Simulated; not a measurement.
**Reading a saddle point**

A first-order saddle point of C2H10Si, closed shell, PBE0-D4/def2-TZVP, with one imaginary mode of 1515i cm⁻¹:

Si1  (-0.549, 0.281, 0.322)
C2  (0.634, -1.538, 0.555)
H3  (-1.602, -0.705, -0.159)
H4  (-1.128, 0.764, 1.603)
C5  (-0.380, 1.396, -1.169)
H6  (0.944, -0.235, 0.778)
H7  (0.964, 0.896, 0.883)
H8  (-0.064, -2.061, 1.207)
H9  (0.545, -1.888, -0.473)
H10  (1.657, -1.729, 0.905)
H11  (0.356, 0.970, -1.856)
H12  (-0.042, 2.396, -0.895)
H13  (-1.335, 1.453, -1.700)
(Å)

Program: an electronic-structure code. Basis: def2-TZVPP and def2-QZVPP. Cores are frozen in the correlated methods. Extrapolation: Hartree–Fock as exp(−7.88 √X), correlation as X^−2.97.

Task: Which contacts change along the imaginary mode, and what lies on either side? (Judge from chemistry; the calculation decides.)

Result: The calculation gives: The step is C₂H₈Si (C[SiH2]C) + H₂ → CH₆Si ([CH3][SiH3]) + CH₄, with the molecules in contact on both sides. Shortening one way: Si1–H7, C2–H6; lengthening the same way: Si1–C2, H6–H7.
```json
{"pair": "Si1–H7", "one side (Å)": "3.40", "saddle (Å)": "1.73", "other side (Å)": "1.49"}
{"pair": "C2–H6", "one side (Å)": "3.93", "saddle (Å)": "1.36", "other side (Å)": "1.09"}
{"pair": "Si1–C2", "one side (Å)": "1.87", "saddle (Å)": "2.18", "other side (Å)": "3.98"}
{"pair": "H6–H7", "one side (Å)": "0.75", "saddle (Å)": "1.14", "other side (Å)": "3.24"}
```

Task: Which side is lower, and how far does the saddle lie above each? (To be estimated.)

Result: Computed: The side with Si1–H7, C2–H6 short is lower by 27.7 kJ/mol; the saddle lies 332.4 kJ/mol above it and 304.7 kJ/mol above the other (CCSD(T) at an estimated basis limit (MP2 extrapolated from triple and quadruple zeta, plus CCSD(T) − MP2 in triple zeta); electronic energies).

T1 diagnostic: at most 0.011. The end structure is not quite a true minimum (one mode of 27i cm⁻¹).

Labels in which every atom is bracketed show which atoms are joined, not bond orders.

For scale, one of the runs: CCSD(T)/def2-TZVPP, 244 basis functions, launched by `dft run in.yaml --threads 4 --pin off --events-out ev --progress --plain --max-ram 9574MiB`. Hardware: 4 CPU threads of an Intel Xeon, shared host. Wall time 100 s; peak host memory 4.8 GiB.
